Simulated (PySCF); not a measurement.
# One shape, several levels: HNO (nitroxyl)

Aim: a comparison of 6 runs (M06-2X/STO-6G, SVWN5/STO-6G, UMP2/STO-6G, BCCD(T)/STO-6G, CCSDT(Q)/STO-6G, FCI/STO-6G) of HNO (nitroxyl). Input form: a Python script.

The calculation is run with PySCF 2.14.0.

10 further runs of the same task are left out: 1 that didn't finish, 9 set aside as unsound or not needed.

### Step 1. The molecule

The species is HNO (3 atoms), meant as a singlet with charge 0. SMILES: `N=O`. The N1–H3 distance was set to 1.276 Å, away from the relaxed value.

Bond lengths: N1–O2 1.190 Å. A long bond or contact: N1–H3 1.276 Å.

### Step 2. A single-point energy at M06-2X/STO-6G (run 1)

Contents of mol.xyz:

```xyz
3

N     -0.246126     0.517314    -0.072729
O      0.792874     0.601724     0.500931
H     -0.471600    -0.709980    -0.339350
```

Contents of job.py:

```python
from pyscf import gto, dft

system = gto.M(
    atom='mol.xyz',
    max_memory=1860,
    verbose=4,
    charge=0,
    basis='sto-6g',
    spin=0,
)

mf = dft.RKS(system)
mf.xc = 'm06-2x'
mf.conv_tol = 1e-10
mf.grids.level = 5
mf.kernel()
if not mf.converged:
    mf = mf.newton().run(mf.mo_coeff, mf.mo_occ)

energy = mf.e_tot
print('E = %.10f Eh' % energy)
```

On the command line:

```
$ OMP_NUM_THREADS=1 python job.py
```

What it wrote:

```text
PySCF version 2.14.0

[... 68 lines left out ...]
converged SCF energy = -129.886169710004
E = -129.8861697100 Eh
```

It took 2.1 s on 1 thread of Arm Neoverse V1, shared host; peak memory 0.16 GiB.

### Step 3. A single-point energy at SVWN5/STO-6G (run 2)

Contents of run.py:

```python
from pyscf import gto, dft

mol = gto.M(
    atom='''
N       -0.246126       0.517314      -0.072729
O        0.792874       0.601724       0.500931
H       -0.471600      -0.709980      -0.339350
''',
    max_memory=1860,
    charge=0,
    verbose=4,
    basis='sto-6g',
)

myscf = dft.RKS(mol)
myscf.xc = 'svwn'
myscf.conv_tol = 1e-10
myscf.grids.level = 5
myscf.kernel()
if not myscf.converged:
    myscf = myscf.newton().run(myscf.mo_coeff, myscf.mo_occ)

etot = myscf.e_tot
print(f'total energy: {etot:.8f} hartree')
```

On the command line:

```
$ OMP_NUM_THREADS=1 python run.py
```

What it wrote:

```text
PySCF version 2.14.0

[... 71 lines left out ...]
converged SCF energy = -128.930835073223
total energy: -128.93083507 hartree
```

It took 1.5 s on 1 thread of Arm Neoverse V1, shared host; peak memory 0.12 GiB.

Runs 3 to 5 aren't shown in full; the table further down has their settings and results.

### Step 4. The energy at FCI/STO-6G (run 6)

Contents of job.py:

```python
from pyscf import gto, scf, mcscf
from pyscf import fci

system = gto.M(
    atom='''
N     -0.246126     0.517314    -0.072729
O      0.792874     0.601724     0.500931
H     -0.471600    -0.709980    -0.339350
''',
    spin=0,
    basis='sto-6g',
    charge=0,
    max_memory=1860,
    verbose=4,
)

mf = scf.RHF(system)
mf.conv_tol = 1e-10
mf.kernel()
if not mf.converged:
    mf = mf.newton().run(mf.mo_coeff, mf.mo_occ)

cas = mcscf.CASCI(mf, mf.mo_coeff.shape[-1] - 2, (system.nelec[0] - 2, system.nelec[1] - 2))  # full CI above the frozen core
cas.fcisolver = fci.direct_spin0.FCI(system)  # even spin states alone
cas.kernel()
print('<S^2> = %.4f' % cas.fcisolver.spin_square(cas.ci, cas.ncas, cas.nelecas)[0])
energy = cas.e_tot
print('E(%s) = %.9f' % ('FCI', energy))
```

On the command line:

```
$ OMP_NUM_THREADS=1 python job.py
```

What it wrote:

```text
PySCF version 2.14.0

[... 55 lines left out ...]
converged SCF energy = -129.274609308697
[... 1 line left out ...]
******** <class 'pyscf.mcscf.casci.CASCI'> ********
CAS (6e+6e, 9o), ncore = 2, nvir = 0
natorb = False
canonicalization = True
sorting_mo_energy = False
******** <class 'pyscf.fci.direct_spin0.FCISolver'> ********
max. cycles = 100
conv_tol = 1e-10
davidson only = False
linear dependence = 1e-14
level shift = 0.001
max iter space = 12
nroots = 1
pspace_size = 400
spin = None
Density matrix diagonal elements [1.99212096 1.98513704 1.97437786 1.9785386  1.88848256 1.93683713
 0.12249714 0.09037743 0.03163129]
CASCI converged
CASCI E = -129.439267320273  E(CI) = -42.6573681342285  S^2 = 0.0000000
<S^2> = 0.0000
E(FCI) = -129.439267320
```

It took 0.91 s on 1 thread of Arm Neoverse V1, shared host; peak memory 0.12 GiB.

### Step 5. The series

```
run            level  integration grid  frozen core orbitals  energy (Eh)  dipole moment (D) of the reference  HOMO energy (eV)  LUMO energy (eV)  wall time
  1    M06-2X/STO-6G                 5                     –  -129.886170                                0.99             -5.86              1.85      2.1 s
  2     SVWN5/STO-6G                 5                     –  -128.930835                                0.88             -2.32             -1.30      1.5 s
  3      UMP2/STO-6G                 –                     2  -129.372156                                1.12             -8.66              7.09     0.95 s
  4   BCCD(T)/STO-6G                 –                     2  -129.437909                                   –                 –                 –      1.1 s
  5  CCSDT(Q)/STO-6G                 –                     2  -129.439139                                1.16             -8.72              5.97      1.2 s
  6       FCI/STO-6G                 –                     2  -129.439267                                1.16             -8.72              5.97     0.91 s
```

### Step 6. Results

| quantity | value |
| --- | --- |
| run 6: total energy | -129.43927 Eh |
| run 6: dipole moment (Hartree–Fock density) | 1.16 D |
| run 6: HOMO energy (Hartree–Fock orbitals) | -8.72 eV |
| run 6: LUMO energy (Hartree–Fock orbitals) | 5.97 eV |
| run 6: HOMO–LUMO gap (Hartree–Fock orbitals) | 14.69 eV |
| run 6: correlation energy (2 core orbitals frozen) | -164.7 mEh |

**Reading.** Against full CI in this basis: UMP2 +67.1 mEh; BCCD(T) +1.4 mEh; CCSDT(Q) +0.1 mEh. Totals of different functionals can't be ranked against each other. In runs 1, 2, 3, 4, 5, 6 the basis is minimal, so the values are rough. Spin contamination of the reference: run 3 ⟨S²⟩ = 0.40. All runs together took 7.8 s, the longest 2.1 s.
